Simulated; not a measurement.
For Si in the β-tin structure (tetragonal, I4₁/amd; a model of the known high-pressure phase, here relaxed at zero pressure), PBE (PAW) gives:

- lattice constant a = 4.810 Å
- lattice parameter c = 2.658 Å

Task: What does r²SCAN (PAW) give for the same quantities?

Result: 
- lattice constant a: 4.776 Å (decreases by 0.7 %)
- lattice parameter c: 2.680 Å (goes up by 0.8 %)

Changes are worked out from the printed values.

Unless a cell is named, each level is at its own relaxed cell (PBE 15.37, r²SCAN 15.28 Å³/atom).

The program's density-functional and Hartree–Fock values are scalar-relativistic unless marked +SOC, with PAW data made under PBE.

A model structure was made by putting elements into a prototype or built by hand; it is no filed structure, need not be a known phase, and can be a saddle point held by its symmetry.
